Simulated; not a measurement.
Reaction: CH2F2 (difluoromethane, SMILES FCF) → CH2F2+ (parent SMILES FCF, doublet) + e-
Each species at its own B3LYP-D3(BJ)/def2-TZVP minimum.

Property: adiabatic ionisation energy (0 K, harmonic B3LYP-D3(BJ) zero-point energies), in eV. UHF or UKS for unpaired electrons; spin-orbit terms are left out. CBS(X,Y): correlation extrapolated as X^-3, Hartree-Fock from the larger set. A bracket is a step between two methods taken in the basis named. Functionals run without relativity, which enters their misses. '+ core + X2C': CCSD(T) terms for core correlation (cc-pwCVTZ) and scalar relativity (cc-pVTZ-DK). The spin of CH2F2+ (parent SMILES FCF, doublet) was assumed, and the state is the lowest solution found for it.

CCSD(T)/CBS(cc-pVTZ,cc-pVQZ) + [CCSDT(Q) - CCSD(T)]/cc-pVDZ + core + X2C gives 12.75 eV.

Problem. What does PBE/def2-TZVPD give here, and how do the other levels compare?

Solution. PBE gives 11.92 eV, 0.83 eV below it. Differences of the others: r2SCAN/def2-TZVPD -0.68; B3LYP/def2-TZVPD -0.36; PBE0/def2-TZVPD -0.50; CCSD(T)/CBS(cc-pVTZ,cc-pVQZ) + core + X2C 0.02 eV. Nearer than PBE: r2SCAN/def2-TZVPD, B3LYP/def2-TZVPD, PBE0/def2-TZVPD, CCSD(T)/CBS(cc-pVTZ,cc-pVQZ) + core + X2C.
